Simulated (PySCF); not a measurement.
Isomers of C4H5OP.

All values: PBE0/pcSseg-1 (PySCF) at GFN2-xTB geometries, gas phase, one conformer each.

Problem. Rank by HOMO–LUMO gap, highest first.
A. `[CH2:1]=[C:2]([CH3:3])[P:4]=[C:5]=[O:6]` with C1–C2–P4–C5 180°
B. `CC1=PC=CO1`
C. `O=[PH]1C=CC=C1`
D. `Cc1cocp1`
E. `[PH2:1][c:2]1[cH:3][cH:4][o:5][cH:6]1` with H–P1–C2–C3 71° and 164°
F. `[CH2:1]=[CH:2][CH2:3][P:4]=[C:5]=[O:6]` with C1–C2–C3–P4 -103°, C2–C3–P4–C5 -60°

Solution. E (6.71 eV), D (6.05 eV), B (5.90 eV), C (5.11 eV), F (4.64 eV), A (4.43 eV).

Problem. Rank by HOMO energy, lowest first.
A. `O=[PH]1C=CC=C1`
B. `[PH2:1][c:2]1[cH:3][cH:4][o:5][cH:6]1` with H–P1–C2–C3 71° and 164°
C. `Cc1cocp1`
D. `[CH2:1]=[C:2]([CH3:3])[P:4]=[C:5]=[O:6]` with C1–C2–P4–C5 180°

Solution. A (-7.43 eV), C (-6.86 eV), B (-6.58 eV), D (-6.46 eV).

Problem. Rank by LUMO energy, highest first.
A. `[PH2:1][c:2]1[cH:3][cH:4][o:5][cH:6]1` with H–P1–C2–C3 71° and 164°
B. `CC1=PC=CO1`
C. `[CH2:1]=[CH:2][CH2:3][P:4]=[C:5]=[O:6]` with C1–C2–C3–P4 -103°, C2–C3–P4–C5 -60°
D. `Cc1cocp1`
E. `C1C=C[PH](C=1)=O`
F. `[O:1]=[C:2]=[P:3][CH:4]1[CH2:5][CH2:6]1` with C2–P3–C4–C5 94°

Solution. A (0.13 eV), B (-0.68 eV), D (-0.81 eV), F (-1.80 eV), C (-1.97 eV), E (-2.31 eV).

All values together:

```tsv
SMILES	μ (D)	HOMO (eV)	LUMO (eV)	lowest IAO charge (e)	highest IAO charge (e)	lowest Hirshfeld charge (e)	highest Hirshfeld charge (e)
Cc1cocp1	1.24	-6.86	-0.81	-0.419 (C)	+0.264 (P)	-0.119 (C)	+0.062 (H)
C=CCP=C=O	1.86	-6.60	-1.97	-0.394 (C)	+0.164 (H)	-0.130 (O)	+0.121 (C)
Pc1ccoc1	0.78	-6.58	0.13	-0.258 (C)	+0.222 (P)	-0.094 (C)	+0.080 (P)
Cc1occp1	1.16	-6.58	-0.68	-0.431 (C)	+0.255 (P)	-0.146 (C)	+0.064 (H)
O=C=PC1CC1	2.02	-6.53	-1.80	-0.289 (C)	+0.172 (C)	-0.130 (O)	+0.126 (C)
Cc1cpco1	1.83	-6.67	-0.74	-0.444 (C)	+0.290 (P)	-0.154 (C)	+0.073 (C)
C=C(C)P=C=O	1.71	-6.46	-2.03	-0.425 (C)	+0.198 (P)	-0.123 (O)	+0.128 (C)
O=[PH]1C=CC=C1	4.38	-7.43	-2.31	-0.889 (O)	+1.417 (P)	-0.397 (O)	+0.403 (P)
```

Conformers: `[CH2:1]=[CH:2][CH2:3][P:4]=[C:5]=[O:6]` with C1–C2–C3–P4 -103°, C2–C3–P4–C5 -60°; `[PH2:1][c:2]1[cH:3][cH:4][o:5][cH:6]1` with H–P1–C2–C3 71° and 164°; `[O:1]=[C:2]=[P:3][CH:4]1[CH2:5][CH2:6]1` with C2–P3–C4–C5 94°; `[CH2:1]=[C:2]([CH3:3])[P:4]=[C:5]=[O:6]` with C1–C2–P4–C5 180°.

Run times: 8 timed runs behind this (PBE0/pcSseg-1 NMR shielding; inputs of 11 atoms) needed 11 to 39 s of wall time each (median 29 s), on one thread of Arm Neoverse N1 or Arm Neoverse V1 (where recorded). Some hosts were shared, so the times are rough.
